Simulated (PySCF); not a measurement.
# C5H8O: a tour of settings

Which settings matter for C5H8O (`OC[C@@H]1[C@H]2C[C@@H]12`)?

The runs use PySCF 2.14.0, with density-fitted response routines of our own; the level of theory stands in each step. All values are computed, except where a source is named. Atoms are numbered from 0 throughout.

### 1 The starting structure

14 atoms, charge 0, multiplicity 1; geometry from: GFN2-xTB.

Bonds of the start (Å): O0–C1 1.41, C1–C2 1.51, C2–C3 1.50, C3–C4 1.50, C4–C5 1.50, C5–C2 1.50, C5–C3 1.48, O0–H6 0.96, C1–H7 1.09, C1–H8 1.10, C2–H9 1.09, C3–H10 1.07, C4–H11 1.08, C4–H12 1.08, C5–H13 1.07.

### 2 Spin-spin couplings: KT2/pcSseg-0

Job settings and geometry (Å):

```
{"job": {"kind": "j", "xc": "KT2", "basis": "pcSseg-0", "scf": {"aux": "cc-pvdz-ri", "max_cycle": 92}}, "charge": 0, "multiplicity": 1}
O      2.581671     0.004284     0.582643
C      1.554199    -0.296721    -0.334671
C      0.203988    -0.448240     0.334556
C     -1.041523    -0.262527    -0.477339
C     -1.949538     0.021482     0.676238
C     -0.660839     0.765187     0.522092
H      2.324004     0.787014     1.082372
H      1.852419    -1.239016    -0.802596
H      1.496616     0.476826    -1.115736
H      0.200802    -1.201806     1.120518
H     -1.205451    -0.260807    -1.532911
H     -2.040481    -0.715664     1.466694
H     -2.867998     0.557584     0.473426
H     -0.448546     1.811931     0.476803
```

Method: KT2/pcSseg-0 indirect spin-spin coupling, non-relativistic, gas phase.

On the command line:

```bash
$ OMP_NUM_THREADS=1 python probes_run.py task.json out
```

One launch serves the whole session: the jobs run in the order shown.

The log of the run:

```text
final grid: 110224 points
cycle   1  E = -274.2583359516  dE =  8.923e-01  |g| = 6.889e-01  |ddm| = 3.935e+00
cycle   2  E = -274.0836421777  dE =  1.747e-01  |g| = 1.164e+00  |ddm| = 2.667e+00
cycle   3  E = -274.3494335933  dE = -2.658e-01  |g| = 1.103e-01  |ddm| = 1.951e+00
cycle   4  E = -274.3520346444  dE = -2.601e-03  |g| = 4.617e-02  |ddm| = 2.387e-01
cycle   5  E = -274.3525764589  dE = -5.418e-04  |g| = 9.843e-03  |ddm| = 8.570e-02
cycle   6  E = -274.3525966995  dE = -2.024e-05  |g| = 4.508e-03  |ddm| = 2.195e-02
cycle   7  E = -274.3526021371  dE = -5.438e-06  |g| = 7.291e-04  |ddm| = 8.957e-03
cycle   8  E = -274.3526022768  dE = -1.397e-07  |g| = 2.346e-04  |ddm| = 1.551e-03
cycle   9  E = -274.3526022901  dE = -1.330e-08  |g| = 3.964e-05  |ddm| = 3.660e-04
cycle  10  E = -274.3526022905  dE = -3.495e-10  |g| = 2.129e-05  |ddm| = 1.016e-04
converged SCF energy = -274.3526022905

Indirect spin-spin couplings (Hz)
  i      j    bonds     total        FC       PSO       DSO        SD
  0 O    1 C    1     27.010    28.113    -0.981    -0.121         -
  0 O    2 C    2     -2.841    -3.334     0.502    -0.009         -
  0 O    3 C    3     -0.077    -0.377     0.261     0.039         -
  0 O    5 C    3     -0.647    -0.672     0.019     0.006         -
  0 O    6 H    1    -53.337   -42.236   -10.480    -0.621         -
  0 O    7 H    2    -16.013   -15.347    -0.748     0.082         -
  0 O    8 H    2     -3.557    -3.234    -0.459     0.136         -
  0 O    9 H    3     -0.064    -0.130     0.060     0.006         -
  0 O   10 H    4      0.268     0.119    -0.007     0.157         -
  1 C    2 C    1     71.082    71.540    -0.734     0.276         -
  1 C    3 C    2     -0.817    -0.741    -0.098     0.021         -
  1 C    4 C    3     13.884    13.961     0.001    -0.079         -
  1 C    5 C    2     -3.021    -2.942    -0.098     0.019         -
  1 C    6 H    2     -3.843    -3.658     0.256    -0.441         -
  1 C    7 H    1    166.027   164.452     0.513     1.062         -
  1 C    8 H    1    142.514   140.789     0.614     1.110         -
  1 C    9 H    2     -1.597    -1.552     0.015    -0.059         -
  1 C   10 H    3      0.939     0.893     0.037     0.010         -
  1 C   11 H    4     -0.604    -0.494     0.141    -0.251         -
  1 C   12 H    4      3.216     3.399     0.155    -0.338         -
  1 C   13 H    3      1.373     1.412    -0.022    -0.018         -
  2 C    3 C    1     37.909    38.585    -0.938     0.262         -
  2 C    4 C    2      2.744     2.962    -0.235     0.016         -
  2 C    5 C    1     39.370    39.967    -0.862     0.264         -
  2 C    6 H    3      0.790     0.650    -0.023     0.164         -
  2 C    7 H    2     -5.013    -5.050     0.028     0.010         -
  2 C    8 H    2     -3.464    -3.389    -0.093     0.018         -
  2 C    9 H    1    188.255   186.194     0.837     1.224         -
  2 C   10 H    2      0.873     1.118     0.125    -0.369         -
  2 C   11 H    3      8.275     8.225    -0.036     0.085         -
  2 C   12 H    3     16.877    17.257     0.183    -0.563         -
  2 C   13 H    2      1.466     1.687     0.145    -0.366         -
  3 C    4 C    1     42.525    43.142    -0.839     0.223         -
  3 C    5 C    1    -19.552   -19.203    -0.587     0.237         -
  3 C    6 H    4     -1.040    -0.886     0.070    -0.224         -
  3 C    7 H    3      0.679     0.686     0.054    -0.062         -
  3 C    8 H    3      0.792     0.676    -0.045     0.162         -
  3 C    9 H    2     -2.936    -3.023     0.300    -0.213         -
  3 C   10 H    1    234.154   232.462     0.641     1.051         -
  3 C   11 H    2     -3.749    -3.753     0.282    -0.278         -
  3 C   12 H    2     -4.678    -4.503     0.075    -0.250         -
  3 C   13 H    2     -5.321    -5.145     0.313    -0.490         -
  4 C    5 C    1     43.003    43.636    -0.857     0.224         -
  4 C    8 H    4     -1.135    -0.962     0.132    -0.305         -
  4 C    9 H    3      7.702     7.647     0.000     0.055         -
  4 C   10 H    2      0.234     0.529     0.174    -0.469         -
  4 C   11 H    1    182.471   180.656     0.899     0.916         -
  4 C   12 H    1    164.268   162.321     1.084     0.863         -
  4 C   13 H    2      0.307     0.594     0.169    -0.456         -
  5 C    6 H    4      0.252     0.016    -0.069     0.305         -
  5 C    7 H    3      9.992    10.261     0.130    -0.399         -
  5 C    8 H    3      3.556     3.427    -0.030     0.159         -
  5 C    9 H    2     -1.502    -1.607     0.302    -0.197         -
  5 C   10 H    2     -5.436    -5.230     0.291    -0.496         -
  5 C   11 H    2     -3.883    -3.909     0.300    -0.274         -
  5 C   12 H    2     -4.408    -4.230     0.069    -0.247         -
  5 C   13 H    1    230.893   229.139     0.682     1.071         -
  6 H    7 H    3      9.490    12.308     1.550    -4.368         -
  6 H    8 H    3     -0.506     0.157     0.270    -0.932         -
  6 H    9 H    4     -0.385    -0.132     0.055    -0.307         -
  6 H   10 H    5     -0.579     0.051     0.481    -1.111         -
  6 H   11 H    6     -0.202    -0.010     0.198    -0.390         -
  6 H   12 H    6     -0.377     0.013     0.356    -0.746         -
  6 H   13 H    5      0.882    -0.019    -0.547     1.448         -
  7 H    8 H    2    -12.336   -11.449     0.875    -1.762         -
  7 H    9 H    3      1.607     1.747     0.108    -0.248         -
  7 H   11 H    5     -0.583    -0.125     0.419    -0.877         -
  7 H   12 H    5     -0.812    -0.098     0.600    -1.315         -
  7 H   13 H    4     -1.495    -0.545     0.687    -1.637         -
  8 H    9 H    3      5.672     7.203     1.103    -2.634         -
  8 H   10 H    4      0.270    -0.149    -0.373     0.792         -
  8 H   11 H    5     -0.746    -0.009     0.636    -1.373         -
  8 H   12 H    5     -0.787    -0.236     0.460    -1.011         -
  9 H   10 H    3     -1.857    -0.480     1.036    -2.412         -
  9 H   11 H    4      1.308     0.381    -0.825     1.751         -
  9 H   12 H    4     -1.618    -0.495     0.789    -1.913         -
  9 H   13 H    3     -1.947    -0.592     1.037    -2.392         -
 10 H   11 H    3     -1.834    -0.343     1.017    -2.507         -
 10 H   12 H    3      1.084     1.698     0.314    -0.927         -
 10 H   13 H    3      4.782     5.739     0.596    -1.553         -
 11 H   12 H    2     -6.624    -5.249     1.359    -2.735         -
 11 H   13 H    3     -1.826    -0.351     1.015    -2.490         -
 12 H   13 H    3      1.045     1.634     0.297    -0.887         -
```

Run time: 7.3 s. Hardware: 1 thread of Intel Xeon Platinum 8175M at 2.50GHz, shared host; peak memory 0.39 GiB.

The run ended normally, but its values are not to be used for the molecule: the fitting basis cc-pvdz-ri is not made for Coulomb and exchange fitting here.

### 3 NMR shieldings: HF/Sadlej pVTZ

Settings changed since step 2:

```diff
@@ -1,2 +1,2 @@
-{"job": {"kind": "j", "xc": "KT2", "basis": "pcSseg-0", "scf": {"aux": "cc-pvdz-ri", "max_cycle": 92}}, "charge": 0, "multiplicity": 1}
+{"job": {"kind": "nmr", "xc": "HF", "basis": "Sadlej pVTZ", "pop": false}, "charge": 0, "multiplicity": 1}
 O      2.581671     0.004284     0.582643
```

Method: GIAO HF/Sadlej pVTZ NMR shielding, non-relativistic, gas phase.

The log of the run:

```text
final grid: 110224 points
cycle   1  E = -268.7282588747  dE =  1.841e+00  |g| = 5.831e-01  |ddm| = 1.944e+01
cycle   2  E = -268.8068778338  dE = -7.862e-02  |g| = 3.041e-01  |ddm| = 5.806e+00
cycle   3  E = -268.8249687488  dE = -1.809e-02  |g| = 7.390e-02  |ddm| = 1.352e+00
cycle   4  E = -268.8265815729  dE = -1.613e-03  |g| = 1.220e-02  |ddm| = 4.646e-01
cycle   5  E = -268.8266291864  dE = -4.761e-05  |g| = 2.957e-03  |ddm| = 1.071e-01
cycle   6  E = -268.8266328501  dE = -3.664e-06  |g| = 7.501e-04  |ddm| = 2.617e-02
cycle   7  E = -268.8266331913  dE = -3.413e-07  |g| = 2.426e-04  |ddm| = 1.054e-02
cycle   8  E = -268.8266332206  dE = -2.930e-08  |g| = 8.732e-05  |ddm| = 2.387e-03
cycle   9  E = -268.8266332240  dE = -3.428e-09  |g| = 1.929e-05  |ddm| = 7.664e-04
cycle  10  E = -268.8266332243  dE = -2.138e-10  |g| = 5.195e-06  |ddm| = 1.668e-04
converged SCF energy = -268.8266332243

GIAO shielding tensors (ppm)
atom      isotropic    diamagn.    paramagn.     s11        s22        s33       span
  0 O      310.864     368.311     -57.447    267.136    306.211    359.245     92.109
  1 C      139.369     224.465     -85.097    112.904    132.147    173.054     60.150
  2 C      159.264     166.796      -7.532    129.288    146.089    202.416     73.128
  3 C      203.804     242.659     -38.855    168.319    214.678    228.417     60.098
  4 C      176.394     192.357     -15.964    156.677    168.639    203.865     47.188
  5 C      201.831     246.774     -44.943    160.313    216.266    228.914     68.601
  6 H       31.992      38.123      -6.131     21.990     31.298     42.687     20.698
  7 H       28.668      19.788       8.880     23.130     29.472     33.401     10.271
  8 H       29.475      29.663      -0.188     24.415     31.026     32.984      8.569
  9 H       31.302      26.969       4.333     25.215     30.003     38.689     13.473
 10 H       30.630      41.511     -10.882     24.191     27.604     40.094     15.903
 11 H       31.968      29.252       2.716     26.016     28.538     41.350     15.333
 12 H       31.273      29.052       2.221     25.374     26.369     42.076     16.702
 13 H       30.573      42.441     -11.869     24.358     27.777     39.583     15.225
```

It took 16 s on 1 thread of Intel Xeon Platinum 8175M at 2.50GHz, shared host; peak memory 0.76 GiB.

The references, computed at this level on geometries of the same kind, shield at (ppm): ¹H TMS 32.52, ¹³C TMS 202.7, ¹⁷O H2O 337.1. Their shielding less the atom's gives the shift. The references are single molecules in the gas phase, so shifts against H2O, NH3, PH3, H3PO4 or CFCl3 are not on the usual liquid scales and can be off by tens of ppm. Atoms listed in one row are averaged.

| atoms | environment | σ (ppm) | δ (ppm) |
| --- | --- | --- | --- |
| C1 | sp3 CH2 bonded to O | 139.4 | 63.3 |
| C2 | three-membered-ring carbon | 159.3 | 43.4 |
| C4 | three-membered-ring carbon | 176.4 | 26.3 |
| C3, C5 | three-membered-ring carbon | 202.8 | -0.1 |
| H7, H8 | hydrogen on an sp3 CH2 bonded to O | 29.07 | 3.45 |
| H10, H13 | hydrogen on a three-membered-ring carbon | 30.60 | 1.92 |
| H12 | hydrogen on a three-membered-ring carbon | 31.27 | 1.25 |
| H9 | hydrogen on a three-membered-ring carbon | 31.30 | 1.22 |
| H11 | hydrogen on a three-membered-ring carbon | 31.97 | 0.56 |
| H6 | hydrogen on an alcohol oxygen | 31.99 | 0.53 |
| O0 | alcohol oxygen | 310.9 | 26.2 |

Ring of atoms C2, C3, C5: NICS(0) -47.4, NICS(1) -11.4, NICS(1)zz -21.9 ppm (means of both faces; NICS(1) differs between them: -7.8 and -15.0). The ring holds saturated atoms, so no π current runs round it: these values come from its σ bonds, any local π bonds and neighbouring rings, and say nothing of aromaticity.

In rings of three or four atoms NICS is ruled by the nearby σ bonds, so it says little on aromaticity.

Ring of atoms C3, C4, C5: NICS(0) -47.6, NICS(1) -11.8, NICS(1)zz -23.6 ppm (means of both faces; NICS(1) differs between them: -8.5 and -15.2). The ring holds saturated atoms, so no π current runs round it: these values come from its σ bonds, any local π bonds and neighbouring rings, and say nothing of aromaticity.

In rings of three or four atoms NICS is ruled by the nearby σ bonds, so it says little on aromaticity.

(Continued in part 2 of 2.)
